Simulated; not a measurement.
## B2O3: from a trial structure to a relaxed crystal

The calculation used DFT PBE, scalar-relativistic, plane waves, PAW. Cutoff 420 eV, Γ-centred k mesh, Gaussian smearing, no spin polarisation in the final step.

B2O3 was placed on the A-type sesquioxide structure type (P-3m1, No. 164), with B in place of La, at a guessed volume.

```
CELL_PARAMETERS angstrom
3.21555 0.00000 0.00000
-1.60778 2.78475 0.00000
0.00000 0.00000 5.00288
ATOMIC_POSITIONS crystal
B 0.33333 0.66667 0.24500
B 0.66667 0.33333 0.75500
O 0.00000 0.00000 0.00000
O 0.33333 0.66667 0.64500
O 0.66667 0.33333 0.35500
```

Cell and atoms relax at zero pressure; the relaxation can't lower the symmetry of the start. After a coarse first stage the cell is made exact in the group found at 0.06 Å.

Formation energies are uncorrected and refer to the elements' standard structures at the same level (O₂ as a molecule).

**Question.** Describe the relaxed structure.

**Answer.** It keeps P-3m1 (No. 164), but not the shape of the type it started on. Conventional cell: a = 2.439 Å, c = 7.587 Å. Around B lie 3 O at 1.53 Å and 3 O at 1.90 Å; O on Wyckoff site a (1 atom of the primitive cell) is coordinated by 6 B at 1.90 Å; O on Wyckoff site d (2 atoms of the primitive cell) has 3 B at 1.53 Å.

Space group P-3m1 (No. 164). a = 2.439 Å, b = 2.439 Å, c = 7.587 Å, α = 90.00°, β = 90.00°, γ = 120.00°
```
atom site symmetry x y z
   B    2d       3m.  0.3333  0.6667  0.1687
   O    1a      -3m.  0.0000  0.0000  0.0000
   O    2d       3m.  0.3333  0.6667  0.7518
```

**Question.** What are its volume, energy, density and gap?

**Answer.** The volume per atom is 7.8 Å³ and the density is 3.0 g/cm³. The energy over the elements is -1.452 eV/atom and the gap on the 12×12×4 mesh is 3.72 eV.

The final run used a 12×12×4 mesh on its 5-atom cell and 0.02 eV smearing. Weakly bound directions are ill-defined at this level, which has no dispersion term. A structure relaxed within its symmetry needn't be a true minimum. The steps took roughly 90 core-seconds in all.